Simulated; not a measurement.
Chalcopyrite AgGaSe₂: cohesive energy by level of theory

No measured value is used here.

```tsv
level (code)	value (eV/atom)	cell (Å³/atom)
LDA	3.93	23.46
BLYP	2.65	27.50
PBE	3.05	25.73
rVV10	?	26.01
r²SCAN	3.23	24.87
r²SCAN+rVV10	?	24.47
HSE06	3.03	25.13
```

Question: What belongs in the gaps?

Answer: 
- rVV10, value (eV/atom): 3.29
- r²SCAN+rVV10, value (eV/atom): 3.42

Free atoms are spin-polarised, in the lowest state found; at levels without +SOC their spin–orbit coupling is left out.  BLYP gives the largest cell here, in the same chalcopyrite structure: it commonly overestimates the volumes of solids with heavier atoms. Each level is taken at its own relaxed cell. Cutoffs and k meshes differ between the levels. The program's density-functional and Hartree–Fock values are scalar-relativistic unless marked +SOC, with PAW data made under PBE.
